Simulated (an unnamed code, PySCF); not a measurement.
Species: H$_{2}$O, charge 0, singlet. H2O (SMILES O).
B3LYP-D3(BJ)/def2-TZVP minimum from the unnamed code:
```
O
H 1 0.9627
H 1 0.9627 2 105.24
```

Quantity: enthalpy of formation at 298 K (by atomisation, with ideal-gas terms from PySCF's Hessian at B3LYP-D3(BJ)/def2-TZVP and the atoms' measured values of the G2/97 table; no spin-orbit terms), in kJ/mol. Radicals and triplets start from unrestricted determinants; spin-orbit coupling is neglected. CBS(X,Y): correlation extrapolated as X^-3, Hartree-Fock from the larger set (Q,5: extrapolated as (X+1)exp(-9√X)). A bracket is a step between two methods taken in the basis named. The functionals are non-relativistic, so their misses hold any scalar relativity. Double hybrids freeze cores in their MP2 part. 'core' is core correlation in cc-pwCVTZ, 'X2C' scalar relativity in cc-pVTZ-DK, both at CCSD(T). Full CI freezes restricted core orbitals, also for open shells; the composite that ends in it estimates full CI at the basis-set limit. Where a partner has so few electrons that a lower coupled-cluster level is exact, that level stands in.

Measured: -57.8 kcal/mol, -241.8 kJ/mol (Active Thermochemical Tables 1.112 (ions: stationary electron), as tabulated in the package chemicals); atomic spin-orbit terms, which the calculations lack, would raise the computed values.

Q: How far off this value is PBE/def2-TZVPD (unnamed code), in which direction, and which of these levels come nearer: r2SCAN/def2-TZVPD, PBE0/def2-TZVPD, wB97M-V/def2-TZVPD, B2PLYP/def2-TZVPD, CCSD(T)/CBS(cc-pVQZ,cc-pV5Z) + core + X2C?

A: PBE gives -243.0 kJ/mol, 1.2 kJ/mol below it. Errors of the others: r2SCAN/def2-TZVPD (unnamed code) 18.2; PBE0/def2-TZVPD (unnamed code) 29.4; wB97M-V/def2-TZVPD (unnamed code) 9.3; B2PLYP/def2-TZVPD (unnamed code) 22.5; CCSD(T)/CBS(cc-pVQZ,cc-pV5Z) + core + X2C (unnamed code) -1.4; CCSD(T)/CBS(cc-pVQZ,cc-pV5Z) + [CCSDT(Q) - CCSD(T)]/cc-pV5Z + [FCI - CCSDT(Q)]/cc-pVDZ + core + X2C (unnamed code) -1.6 kJ/mol. Clearly nearer than PBE: none. The coupled-cluster levels tie with it, as gaps of a few tenths of a kJ/mol are smaller than what PBE's triple-zeta basis and the thermal terms leave uncertain.
